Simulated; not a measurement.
Volume per atom (Å³) in related cells

A. MgH2 (rutile, P4₂/mnm)
B. Mg (hcp, P6₃/mmc)

Computed with an electronic-structure code (plane waves, PAW), the program's default PAW set. Each column's cells are at rest at that level. No structure search was made; lower ones may exist.

```tsv
cell	PBE	r2SCAN (own geometry)
A	10.24	10.05
B	22.97	22.60
```

With PBE the value of B exceeds that of A by 12.73 Å³. With r2SCAN (own geometry) the value of B exceeds that of A by 12.55 Å³.

The program is a quantum-chemistry and plane-wave code.
